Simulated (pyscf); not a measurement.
Routes from CH₄ + [H₃C–Ga–F]•

Candidate steps break at most two bonds and form at most two. Each was searched with GFN2-xTB (tblite) first. Optimised with ωB97X-D3(BJ)/def2-SVP in PySCF. Energies: ωB97M-D3(BJ)/def2-TZVP, kcal/mol, from the separated reactants, doublet surface; ΔG‡ with ideal gas, 1 atm, RRHO with modes under 100 cm⁻¹ raised to 100, one conformer, R ln 2 for chiral ones without a mode under 150 cm⁻¹.

| products | type | ΔE‡ | ΔE | ΔG‡ 298 K | ΔG‡ 900 K | ν‡ (cm⁻¹) |
|---|---|---|---|---|---|---|
| [H₃C–Ga–CH₃]• + HF | four-centre exchange | 38.3 | +33.2 | 45.8 | 64.5 | 1034i |
| H₃C–GaH–F + CH₃• | insertion of Ga into C–H, then loss of CH₃• | 49.7 | +30.3 | 57.0 | 75.5 | 1451i |

Row 1: On the product side the descent ends in a complex, 4.9 kcal/mol under the separated species and 10.4 kcal/mol under the saddle at ωB97X-D3(BJ)/def2-TZVP. Row 2: The saddle is that of the insertion, with the methane carbon already close to gallium, not that of a direct hydrogen abstraction. On the product side the descent ends in a bound adduct, 8.7 kcal/mol under the separated species and 28.2 kcal/mol under the saddle at ωB97X-D3(BJ)/def2-TZVP. 

Plain bond fissions and candidates not yet searched are not listed, and one of them may be faster. Each barrier is that of the saddle found; lower ones may exist. Elements up to Kr have no core potential and no relativistic terms here.
